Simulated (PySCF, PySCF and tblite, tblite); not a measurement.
# C₅H₈: telling isomers apart by computed NMR, part 2 of 3

PySCF and tblite. Atoms count from 0. Earlier steps stand in the parts before.

## 11. Shieldings, isomer C, conformer 1: B97-2/pcSseg-1 in chloroform

Job settings and geometry (Å):

```
{"job": {"xc": "B97-2", "basis": "pcSseg-1", "solvent": "chloroform", "kind": "nmr", "pop": false}, "charge": 0, "multiplicity": 1}
C      2.319447     0.268629     0.003946
C      1.191396    -0.661925     0.338371
C     -0.018586    -0.538426    -0.113134
C     -1.227426    -0.392435    -0.561114
C     -2.297941     0.397123     0.132294
H      2.718154     0.715405     0.914631
H      1.982713     1.060615    -0.660036
H      3.126486    -0.280517    -0.480761
H      1.441712    -1.485593     0.997177
H     -1.520331    -0.865649    -1.491435
H     -3.145220    -0.246595     0.367964
H     -2.654507     1.195311    -0.518529
H     -1.920284     0.834544     1.052898
```

Standard output:

```text
coarse grid: 10392 points
cycle   1  E = -195.1376113733  dE =  4.570e-01  |g| = 3.490e-01  |ddm| = 3.266e+00
cycle   2  E = -195.1411374357  dE = -3.526e-03  |g| = 3.425e-01  |ddm| = 6.339e-01
cycle   3  E = -195.1731604649  dE = -3.202e-02  |g| = 2.414e-02  |ddm| = 3.282e-01
cycle   4  E = -195.1732173683  dE = -5.690e-05  |g| = 1.815e-02  |ddm| = 2.739e-02
cycle   5  E = -195.1732908008  dE = -7.343e-05  |g| = 4.694e-03  |ddm| = 1.593e-02
cycle   6  E = -195.1732958303  dE = -5.029e-06  |g| = 1.179e-03  |ddm| = 4.218e-03
final grid: 99016 points
cycle   7  E = -195.1974049147  dE = -3.721e-05  |g| = 2.626e-03  |ddm| = 4.061e-02
cycle   8  E = -195.1974037953  dE =  1.119e-06  |g| = 3.353e-03  |ddm| = 4.938e-03
cycle   9  E = -195.1974065743  dE = -2.779e-06  |g| = 4.835e-04  |ddm| = 2.802e-03
cycle  10  E = -195.1974066236  dE = -4.930e-08  |g| = 1.863e-04  |ddm| = 4.697e-04
cycle  11  E = -195.1974066318  dE = -8.153e-09  |g| = 1.007e-05  |ddm| = 1.298e-04
cycle  12  E = -195.1974066318  dE = -2.063e-11  |g| = 4.778e-06  |ddm| = 1.244e-05
converged SCF energy = -195.1974066318

GIAO shielding tensors (ppm)
atom      isotropic    diamagn.    paramagn.     s11        s22        s33       span
  0 C      167.409     248.503     -81.095    158.837    160.290    183.100     24.263
  1 C       96.110     260.207    -164.097     15.236    109.893    163.201    147.965
  2 C      -24.982     263.324    -288.306    -47.357    -47.020     19.433     66.790
  3 C       96.095     260.196    -164.101     15.176    109.915    163.193    148.017
  4 C      167.427     248.499     -81.073    158.871    160.295    183.114     24.242
  5 H       29.879      29.236       0.644     25.967     27.767     35.905      9.937
  6 H       30.142      31.116      -0.974     26.541     29.313     34.572      8.031
  7 H       29.881      28.379       1.502     25.907     27.680     36.056     10.149
  8 H       26.418      31.348      -4.929     23.329     27.738     28.188      4.859
  9 H       26.416      31.347      -4.931     23.328     27.734     28.185      4.857
 10 H       29.882      28.379       1.502     25.907     27.679     36.059     10.151
 11 H       29.883      29.235       0.647     25.969     27.769     35.909      9.940
 12 H       30.142      31.117      -0.975     26.540     29.313     34.573      8.032
```

Wall time 6.1 s (1 thread of Intel Xeon 6975P-C, shared host).

This run: HOMO -6.91 eV, LUMO 0.65 eV; dipole 0.31 D.

## 12. Single-point energy, isomer C, conformer 1: B3LYP/def2-SVP in chloroform

Changed since step 11:

```diff
@@ -1,2 +1,2 @@
-{"job": {"xc": "B97-2", "basis": "pcSseg-1", "solvent": "chloroform", "kind": "nmr", "pop": false}, "charge": 0, "multiplicity": 1}
+{"job": {"xc": "B3LYP", "basis": "def2-SVP", "solvent": "chloroform", "kind": "sp"}, "charge": 0, "multiplicity": 1}
 C      2.319447     0.268629     0.003946
```

Standard output:

```text
coarse grid: 10392 points
cycle   1  E = -195.0705083445  dE =  4.231e-01  |g| = 3.651e-01  |ddm| = 3.823e+00
cycle   2  E = -195.0716402834  dE = -1.132e-03  |g| = 3.711e-01  |ddm| = 8.247e-01
cycle   3  E = -195.1108227300  dE = -3.918e-02  |g| = 2.269e-02  |ddm| = 4.184e-01
cycle   4  E = -195.1108933312  dE = -7.060e-05  |g| = 1.486e-02  |ddm| = 3.462e-02
cycle   5  E = -195.1109420918  dE = -4.876e-05  |g| = 4.712e-03  |ddm| = 1.667e-02
cycle   6  E = -195.1109469718  dE = -4.880e-06  |g| = 1.475e-03  |ddm| = 5.467e-03
final grid: 99016 points
cycle   7  E = -195.1524005107  dE = -2.608e-05  |g| = 5.758e-03  |ddm| = 2.885e-02
cycle   8  E = -195.1523954964  dE =  5.014e-06  |g| = 7.329e-03  |ddm| = 1.147e-02
cycle   9  E = -195.1524089444  dE = -1.345e-05  |g| = 1.067e-03  |ddm| = 6.922e-03
cycle  10  E = -195.1524092486  dE = -3.042e-07  |g| = 1.074e-04  |ddm| = 1.167e-03
cycle  11  E = -195.1524092509  dE = -2.250e-09  |g| = 4.558e-05  |ddm| = 1.474e-04
cycle  12  E = -195.1524092514  dE = -5.476e-10  |g| = 7.222e-06  |ddm| = 5.417e-05
converged SCF energy = -195.1524092514
```

Wall time 2.8 s (1 thread of Intel Xeon 6975P-C, shared host).

Key values: HOMO -6.81 eV, LUMO 0.67 eV; dipole 0.23 D.

## 13. Boltzmann average, isomer C: properties at B97-2/pcSseg-1 in chloroform

Job settings and geometry (Å):

```
{"job": {"study": "conf", "smiles": "CC=C=CC", "search": {"seed": 9763, "n_embed": 45, "ff_keep": 10, "window": 2.5, "nmax": 6, "temps": [250, 298.15, 350], "t_ref": 298.15, "order": 0.0005}, "level": {"nmr": {"xc": "B97-2", "basis": "pcSseg-1", "solvent": "chloroform"}, "sp": {"xc": "B3LYP", "basis": "def2-SVP", "solvent": "chloroform"}}, "kind": "conf"}, "charge": 0, "multiplicity": 1}
C      2.319447     0.268629     0.003946
C      1.191396    -0.661925     0.338371
C     -0.018586    -0.538426    -0.113134
C     -1.227426    -0.392435    -0.561114
C     -2.297941     0.397123     0.132294
H      2.718154     0.715405     0.914631
H      1.982713     1.060615    -0.660036
H      3.126486    -0.280517    -0.480761
H      1.441712    -1.485593     0.997177
H     -1.520331    -0.865649    -1.491435
H     -3.145220    -0.246595     0.367964
H     -2.654507     1.195311    -0.518529
H     -1.920284     0.834544     1.052898
```

Standard output:

```text
conformer  sym    E(xTB)   E(DFT)   G(298.15 K)  weight  dipole/D
    1     C2      0.000    0.000    0.000   1.0000    0.232

mean shielding (ppm) by class
class atoms           250 K   298.15 K      350 K
  0 C  0,4          167.418    167.418    167.418
  1 C  1,3           96.103     96.103     96.103
  2 C  2            -24.982    -24.982    -24.982
  3 H  5,6,7         29.968     29.968     29.968
  4 H  8,9           26.417     26.417     26.417
```

The search (ETKDG and KDG, MMFF94s, GFN2-xTB) embedded 45 structures, kept 1 distinct ones after the force field and 1 after xTB; 1 was carried on (window 2.5 kcal/mol at the search's own energies). Energies: B3LYP/def2-SVP in chloroform with D3(BJ).

Conformer by conformer (298 K):

```csv
no.,group,mirror pair,ΔE xTB,ΔE DFT,ΔG,weight (%),μ (D),"A, B, C (GHz)"
1,C2,yes,0.00,0.00,0.00,100.0,0.23,"17.17, 2.28, 2.21"
```

Energies in kcal/mol. ΔG holds xTB vibrations and rotation, symmetry numbers and mirror pairs.

Shifts against references run at the same level (¹H TMS 31.80, ¹³C TMS 186.8 ppm of shielding), by class of atoms, at 298 K:

```csv
atoms,environment,average
C2,central carbon of an allene,211.8
"C1, C3",terminal carbon of a cumulated C=C=C unit,90.7
"C0, C4",allylic methyl carbon,19.4
"H8, H9",hydrogen on a terminal carbon of a cumulated C=C=C unit,5.39
"H5, H6, H7 and 3 more",hydrogen on an allylic methyl carbon,1.84
```

Effective distances for nuclear Overhauser effects, ⟨r⁻⁶⟩^(−1/6) over all pairs of two classes (Å): H5···H8 2.96.

## 14. GFN2-xTB relaxation, isomer D, conformer 1

Job settings and geometry (Å):

```
{"job": {"xc": "GFN2-xTB", "basis": "xTB", "kind": "relax"}, "charge": 0, "multiplicity": 1}
C      2.502400    -0.369100     0.096100
C      1.313800    -0.267800    -0.142400
C     -0.114800    -0.162500    -0.415400
C     -0.558500     1.312300    -0.402200
C     -0.932600    -0.979300     0.593200
H      3.531400    -0.450100     0.298300
H     -0.315000    -0.555100    -1.426000
H      0.009300     1.897000    -1.125200
H     -0.382400     1.754400     0.591100
H     -1.627100     1.398400    -0.625900
H     -0.642600    -2.035300     0.553500
H     -2.006200    -0.922100     0.366300
H     -0.782000    -0.620200     1.621000
```

Standard output:

```text
step      E/eV     max force
  0    -400.29741    2.046
  1    -400.22048    5.474
  2    -400.32572    0.289
  3    -400.32931    0.204
  4    -400.33600    0.117
  5    -400.33679    0.084
  6    -400.33793    0.073
  7    -400.33819    0.045
  8    -400.33838    0.032
  9    -400.33838    0.032
 10    -400.33845    0.026
 11    -400.33864    0.099
 12    -400.33861    0.165
 13    -400.33875    0.029
 14    -400.33882    0.024
 15    -400.33899    0.085
 16    -400.33908    0.074
 17    -400.33917    0.028
 18    -400.33924    0.038
 19    -400.33932    0.050
 20    -400.33937    0.038
 21    -400.33941    0.022
 22    -400.33945    0.029
 23    -400.33950    0.050
 24    -400.33954    0.045
 25    -400.33956    0.018
 26    -400.33957    0.007
 27    -400.33958    0.011
 28    -400.33958    0.014
 29    -400.33958    0.008
 30    -400.33958    0.002
```

Relaxing gained 0.042 eV and moved the atoms by 0.03 Å on average (rms).

## 15. Shieldings, isomer D, conformer 1: B97-2/pcSseg-1 in chloroform

Job settings and geometry (Å):

```
{"job": {"xc": "B97-2", "basis": "pcSseg-1", "solvent": "chloroform", "kind": "nmr", "pop": false}, "charge": 0, "multiplicity": 1}
C      2.460647    -0.360208     0.099089
C      1.293234    -0.275357    -0.148753
C     -0.128877    -0.160784    -0.425425
C     -0.549236     1.310860    -0.392224
C     -0.925707    -0.982754     0.590948
H      3.485740    -0.438680     0.307656
H     -0.312468    -0.561705    -1.430702
H      0.019533     1.887838    -1.118218
H     -0.371493     1.730574     0.595805
H     -1.608111     1.403893    -0.624693
H     -0.622430    -2.027065     0.560589
H     -1.989661    -0.921641     0.371313
H     -0.755559    -0.604484     1.596888
```

Standard output:

```text
coarse grid: 10392 points
cycle   1  E = -195.1182785661  dE =  4.181e-01  |g| = 4.080e-01  |ddm| = 3.178e+00
cycle   2  E = -195.1242254983  dE = -5.947e-03  |g| = 3.856e-01  |ddm| = 7.605e-01
cycle   3  E = -195.1630930462  dE = -3.887e-02  |g| = 2.807e-02  |ddm| = 3.454e-01
cycle   4  E = -195.1632355924  dE = -1.425e-04  |g| = 1.285e-02  |ddm| = 3.397e-02
cycle   5  E = -195.1632737674  dE = -3.818e-05  |g| = 4.494e-03  |ddm| = 1.421e-02
cycle   6  E = -195.1632775554  dE = -3.788e-06  |g| = 2.432e-03  |ddm| = 4.315e-03
final grid: 99016 points
cycle   7  E = -195.1883321714  dE = -4.449e-05  |g| = 5.501e-03  |ddm| = 4.432e-02
cycle   8  E = -195.1883139639  dE =  1.821e-05  |g| = 1.019e-02  |ddm| = 1.003e-02
cycle   9  E = -195.1883391081  dE = -2.514e-05  |g| = 1.138e-03  |ddm| = 6.953e-03
cycle  10  E = -195.1883394383  dE = -3.303e-07  |g| = 1.711e-04  |ddm| = 1.030e-03
cycle  11  E = -195.1883394455  dE = -7.188e-09  |g| = 4.513e-05  |ddm| = 1.922e-04
cycle  12  E = -195.1883394460  dE = -4.997e-10  |g| = 8.935e-06  |ddm| = 5.228e-05
converged SCF energy = -195.1883394460

GIAO shielding tensors (ppm)
atom      isotropic    diamagn.    paramagn.     s11        s22        s33       span
  0 C      115.256     256.590    -141.334     46.370     49.850    249.549    203.179
  1 C       92.765     264.596    -171.831    -14.025     -5.850    298.169    312.194
  2 C      163.206     242.441     -79.235    155.990    162.401    171.226     15.236
  3 C      161.212     246.696     -85.484    145.825    152.386    185.424     39.598
  4 C      161.215     246.693     -85.478    145.829    152.395    185.422     39.594
  5 H       30.111      34.471      -4.360     24.926     24.933     40.472     15.546
  6 H       29.171      28.853       0.319     25.660     26.988     34.867      9.207
  7 H       30.298      29.133       1.165     26.170     28.152     36.572     10.402
  8 H       30.663      29.904       0.759     27.694     28.942     35.354      7.659
  9 H       30.641      29.626       1.015     26.451     28.248     37.223     10.772
 10 H       30.298      29.134       1.164     26.169     28.153     36.572     10.403
 11 H       30.640      29.625       1.015     26.452     28.247     37.223     10.771
 12 H       30.663      29.905       0.759     27.694     28.942     35.355      7.661
```

Wall time 7.3 s (1 thread of Intel Xeon 6975P-C, shared host).

In short: HOMO -7.55 eV, LUMO 1.16 eV; dipole 0.98 D.

## 16. Single-point energy, isomer D, conformer 1: B3LYP/def2-SVP in chloroform

Changed since step 15:

```diff
@@ -1,2 +1,2 @@
-{"job": {"xc": "B97-2", "basis": "pcSseg-1", "solvent": "chloroform", "kind": "nmr", "pop": false}, "charge": 0, "multiplicity": 1}
+{"job": {"xc": "B3LYP", "basis": "def2-SVP", "solvent": "chloroform", "kind": "sp"}, "charge": 0, "multiplicity": 1}
 C      2.460647    -0.360208     0.099089
```

Standard output:

```text
coarse grid: 10392 points
cycle   1  E = -195.0509834250  dE =  3.868e-01  |g| = 4.150e-01  |ddm| = 3.742e+00
cycle   2  E = -195.0534459513  dE = -2.463e-03  |g| = 4.089e-01  |ddm| = 9.404e-01
cycle   3  E = -195.0993680479  dE = -4.592e-02  |g| = 3.333e-02  |ddm| = 4.509e-01
cycle   4  E = -195.0995855466  dE = -2.175e-04  |g| = 1.508e-02  |ddm| = 5.025e-02
cycle   5  E = -195.0996444367  dE = -5.889e-05  |g| = 3.919e-03  |ddm| = 1.899e-02
cycle   6  E = -195.0996468578  dE = -2.421e-06  |g| = 2.613e-03  |ddm| = 5.330e-03
final grid: 99016 points
cycle   7  E = -195.1418947117  dE = -2.787e-05  |g| = 6.942e-03  |ddm| = 3.203e-02
cycle   8  E = -195.1418728597  dE =  2.185e-05  |g| = 1.170e-02  |ddm| = 1.522e-02
cycle   9  E = -195.1419056905  dE = -3.283e-05  |g| = 2.155e-03  |ddm| = 1.025e-02
cycle  10  E = -195.1419069240  dE = -1.234e-06  |g| = 1.448e-04  |ddm| = 2.060e-03
cycle  11  E = -195.1419069290  dE = -4.916e-09  |g| = 5.197e-05  |ddm| = 2.396e-04
cycle  12  E = -195.1419069297  dE = -7.549e-10  |g| = 9.593e-06  |ddm| = 7.426e-05
converged SCF energy = -195.1419069297
```

Run time: 3.2 s. Hardware: 1 thread of Intel Xeon 6975P-C, shared host.

This run: HOMO -7.43 eV, LUMO 1.16 eV; dipole 0.92 D.

## 17. Boltzmann average, isomer D: properties at B97-2/pcSseg-1 in chloroform

Job settings and geometry (Å):

```
{"job": {"study": "conf", "smiles": "C#CC(C)C", "search": {"seed": 9763, "n_embed": 45, "ff_keep": 10, "window": 2.5, "nmax": 6, "temps": [250, 298.15, 350], "t_ref": 298.15, "order": 0.0005}, "level": {"nmr": {"xc": "B97-2", "basis": "pcSseg-1", "solvent": "chloroform"}, "sp": {"xc": "B3LYP", "basis": "def2-SVP", "solvent": "chloroform"}}, "kind": "conf"}, "charge": 0, "multiplicity": 1}
C      2.460647    -0.360208     0.099089
C      1.293234    -0.275357    -0.148753
C     -0.128877    -0.160784    -0.425425
C     -0.549236     1.310860    -0.392224
C     -0.925707    -0.982754     0.590948
H      3.485740    -0.438680     0.307656
H     -0.312468    -0.561705    -1.430702
H      0.019533     1.887838    -1.118218
H     -0.371493     1.730574     0.595805
H     -1.608111     1.403893    -0.624693
H     -0.622430    -2.027065     0.560589
H     -1.989661    -0.921641     0.371313
H     -0.755559    -0.604484     1.596888
```

Standard output:

```text
conformer  sym    E(xTB)   E(DFT)   G(298.15 K)  weight  dipole/D
    1     Cs      0.000    0.000    0.000   1.0000    0.917

mean shielding (ppm) by class
class atoms           250 K   298.15 K      350 K
  0 C  0            115.256    115.256    115.256
  1 C  1             92.765     92.765     92.765
  2 C  2            163.206    163.206    163.206
  3 C  3,4          161.214    161.214    161.214
  4 H  5             30.111     30.111     30.111
  5 H  6             29.171     29.171     29.171
  6 H  7,8,9         30.534     30.534     30.534
```

The search (ETKDG and KDG, MMFF94s, GFN2-xTB) embedded 45 structures, kept 1 distinct ones after the force field and 1 after xTB; 1 was carried on (window 2.5 kcal/mol at the search's own energies). Energies: B3LYP/def2-SVP in chloroform with D3(BJ).

Conformer by conformer (298 K):

```csv
no.,group,mirror pair,ΔE xTB,ΔE DFT,ΔG,weight (%),μ (D),"A, B, C (GHz)"
1,Cs,no,0.00,0.00,0.00,100.0,0.92,"8.03, 3.91, 2.89"
```

Energies in kcal/mol. ΔG holds xTB vibrations and rotation, symmetry numbers and mirror pairs.

Shifts against references run at the same level (¹H TMS 31.80, ¹³C TMS 186.8 ppm of shielding), by class of atoms, at 298 K:

```csv
atoms,environment,average
C1,alkyne carbon,94.1
C0,terminal alkyne carbon,71.6
"C3, C4",methyl carbon,25.6
C2,propargylic sp3 CH,23.6
H6,hydrogen on a propargylic sp3 CH,2.63
H5,hydrogen on a terminal alkyne carbon,1.69
"H7, H8, H9 and 3 more",hydrogen on a methyl carbon,1.27
```

Effective distances for nuclear Overhauser effects, ⟨r⁻⁶⟩^(−1/6) over all pairs of two classes (Å): H6···H7 2.60.

## 18. Shieldings, isomer D, conformer 1: HCTH407/aug-cc-pVDZ

Job settings and geometry (Å):

```
{"job": {"xc": "HCTH407", "basis": "aug-cc-pVDZ", "kind": "nmr", "pop": false}, "charge": 0, "multiplicity": 1}
C      2.472595    -0.361595     0.100777
C      1.302416    -0.276873    -0.148836
C     -0.128860    -0.159442    -0.422410
C     -0.552551     1.315320    -0.391701
C     -0.929814    -0.984374     0.594122
H      3.506370    -0.442244     0.307838
H     -0.322422    -0.558870    -1.428202
H      0.018089     1.885151    -1.124958
H     -0.376017     1.741779     0.596078
H     -1.613423     1.402963    -0.627190
H     -0.623738    -2.029691     0.553707
H     -1.994578    -0.921262     0.368551
H     -0.762453    -0.610375     1.604495
```

Standard output:

```text
coarse grid: 10392 points
cycle   1  E = -195.2062593831  dE =  2.972e-01  |g| = 5.511e-01  |ddm| = 1.891e+01
cycle   2  E = -195.1197480292  dE =  8.651e-02  |g| = 7.709e-01  |ddm| = 4.793e+00
cycle   3  E = -195.2929957642  dE = -1.732e-01  |g| = 1.337e-01  |ddm| = 2.745e+00
cycle   4  E = -195.2961423261  dE = -3.147e-03  |g| = 7.714e-02  |ddm| = 4.202e-01
cycle   5  E = -195.2976541825  dE = -1.512e-03  |g| = 1.184e-02  |ddm| = 3.522e-01
cycle   6  E = -195.2976886759  dE = -3.449e-05  |g| = 3.787e-03  |ddm| = 9.593e-02
cycle   7  E = -195.2976924263  dE = -3.750e-06  |g| = 8.917e-04  |ddm| = 3.999e-02
final grid: 99016 points
cycle   8  E = -195.3039539965  dE = -7.377e-05  |g| = 8.970e-03  |ddm| = 5.731e-01
cycle   9  E = -195.3039151681  dE =  3.883e-05  |g| = 1.490e-02  |ddm| = 6.690e-02
cycle  10  E = -195.3039710120  dE = -5.584e-05  |g| = 4.830e-03  |ddm| = 4.194e-02
cycle  11  E = -195.3039770168  dE = -6.005e-06  |g| = 4.822e-04  |ddm| = 1.183e-02
cycle  12  E = -195.3039770751  dE = -5.835e-08  |g| = 1.384e-04  |ddm| = 2.534e-03
cycle  13  E = -195.3039770806  dE = -5.515e-09  |g| = 2.883e-05  |ddm| = 6.037e-04
cycle  14  E = -195.3039770809  dE = -2.312e-10  |g| = 6.543e-06  |ddm| = 1.292e-04
converged SCF energy = -195.3039770809

GIAO shielding tensors (ppm)
atom      isotropic    diamagn.    paramagn.     s11        s22        s33       span
  0 C      133.921     252.585    -118.664     74.575     76.831    250.357    175.782
  1 C      110.301     252.221    -141.920     15.594     21.489    293.822    278.229
  2 C      164.591     212.037     -47.446    157.162    163.607    173.004     15.842
  3 C      168.412     195.217     -26.805    152.206    160.057    192.971     40.764
  4 C      168.413     195.233     -26.821    152.210    160.061    192.967     40.757
  5 H       30.318      34.304      -3.986     25.438     25.491     40.024     14.586
  6 H       28.925      26.682       2.243     25.714     26.988     34.073      8.358
  7 H       30.197      26.393       3.804     26.384     28.290     35.917      9.533
  8 H       30.620      23.722       6.898     28.087     28.928     34.844      6.757
  9 H       30.594      26.193       4.401     26.758     28.389     36.637      9.879
 10 H       30.197      26.395       3.802     26.383     28.291     35.917      9.533
 11 H       30.594      26.197       4.397     26.758     28.388     36.637      9.879
 12 H       30.620      23.719       6.901     28.087     28.928     34.845      6.758
```

Wall time 18 s (1 thread of Intel Xeon 6975P-C, shared host); peak memory 0.81 GiB.

This run: HOMO -6.62 eV, LUMO -0.74 eV; dipole 0.80 D.

## 19. Single-point energy, isomer D, conformer 1: PBE0/def2-SVPD

Changed since step 18:

```diff
@@ -1,2 +1,2 @@
-{"job": {"xc": "HCTH407", "basis": "aug-cc-pVDZ", "kind": "nmr", "pop": false}, "charge": 0, "multiplicity": 1}
+{"job": {"xc": "PBE0", "basis": "def2-SVPD", "kind": "sp"}, "charge": 0, "multiplicity": 1}
 C      2.472595    -0.361595     0.100777
```

Standard output:

```text
coarse grid: 10392 points
cycle   1  E = -194.8285188678  dE =  3.725e-01  |g| = 3.812e-01  |ddm| = 7.564e+00
cycle   2  E = -194.8339666810  dE = -5.448e-03  |g| = 3.586e-01  |ddm| = 1.843e+00
cycle   3  E = -194.8690077525  dE = -3.504e-02  |g| = 2.827e-02  |ddm| = 6.797e-01
cycle   4  E = -194.8690752476  dE = -6.750e-05  |g| = 2.276e-02  |ddm| = 9.652e-02
cycle   5  E = -194.8691873941  dE = -1.121e-04  |g| = 9.123e-03  |ddm| = 3.916e-02
cycle   6  E = -194.8692080969  dE = -2.070e-05  |g| = 1.518e-03  |ddm| = 1.644e-02
cycle   7  E = -194.8692087084  dE = -6.115e-07  |g| = 2.382e-04  |ddm| = 4.287e-03
final grid: 99016 points
cycle   8  E = -194.9009046695  dE = -3.024e-05  |g| = 6.687e-03  |ddm| = 1.498e-01
cycle   9  E = -194.9008997753  dE =  4.894e-06  |g| = 7.987e-03  |ddm| = 2.267e-02
cycle  10  E = -194.9009158228  dE = -1.605e-05  |g| = 2.024e-03  |ddm| = 1.146e-02
cycle  11  E = -194.9009168476  dE = -1.025e-06  |g| = 2.380e-04  |ddm| = 2.884e-03
cycle  12  E = -194.9009168608  dE = -1.318e-08  |g| = 7.095e-05  |ddm| = 6.773e-04
cycle  13  E = -194.9009168621  dE = -1.363e-09  |g| = 1.337e-05  |ddm| = 2.026e-04
cycle  14  E = -194.9009168622  dE = -4.667e-11  |g| = 2.420e-06  |ddm| = 3.927e-05
converged SCF energy = -194.9009168622
```

Wall time 6 s (1 thread of Intel Xeon 6975P-C, shared host).

Key values: HOMO -7.72 eV, LUMO 0.65 eV; dipole 0.77 D.

(Continued in part 3 of 3.)
